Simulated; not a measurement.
Reaction (cleavage of the P–B bond): `PBS` + `N=C(F)F` → `FC(F)=NP` + `BS`

Gas-phase electronic energies from the program, PBE0-D4/def2-TZVP geometries. CCSD(T)/CBS is the MP2 limit (def2-TZVPP, def2-QZVPP) plus CCSD(T) − MP2 in def2-TZVPP, frozen cores. This one scheme is used for every species. DFT in def2-TZVPP. B3LYP here is the variant with VWN-RPA as its local correlation; programs differ in this. HSE06 is defined as in plane-wave codes. One conformer a species, not always the lowest.

```csv
level,ΔE (kJ/mol),difference from CCSD(T)/CBS
BLYP-D4,39.8,-7.3
HSE06-D4,51.7,4.6
BHLYP-D4,39.1,-8.0
PBE-QIDH,49.3,2.2
B3LYP,39.0,-8.1
HF/def2-SVP,42.4,-4.7
CCSD/def2-SVP,54.2,7.1
CCSD(T)/def2-SVP,55.1,8.0
MP2/def2-TZVPP,45.6,-1.5
CCSD/CBS(def2),45.4,-1.7
CCSD(T)/CBS,47.1,0
```

Largest T1 diagnostic among the species: 0.016.

Leaving LDA and LC-ωPBE aside and taking each functional with its dispersion term where it has one, the values, not all of them listed here, spread over 15.5 kJ/mol, from CAM-B3LYP-D4 to B97M-V. At CCSD(T), def2-SVP lies +8.0 kJ/mol from the extrapolated value and def2-TZVPP −0.2 kJ/mol. In def2-TZVPP, CCSD(T) changes the Hartree–Fock value by +14.7 kJ/mol (the triples alone add +1.7 kJ/mol) and MP2 changes it by +13.4 kJ/mol.

CCSD(T)/CBS has its own doubt, a few kJ/mol and more with outer-core shells, so smaller differences from it don't rank the levels.

Wall times of runs on species here (5 to 7 atoms): BLYP-D4/def2-TZVPP single point (4 runs), 0.55 to 5 s each; LC-wPBE/def2-TZVPP single point (3 runs), 1.9 to 4.4 s each; CCSD(T)/def2-QZVPP single point, 12 s; PBE0-D4/def2-TZVP vibrational analysis (4 runs), 8 s to 2 min each. They ran on 2 threads of various AMD EPYC, Arm Neoverse and Intel Xeon processors. The hosts were shared, so the times are rough. The program was a development build.
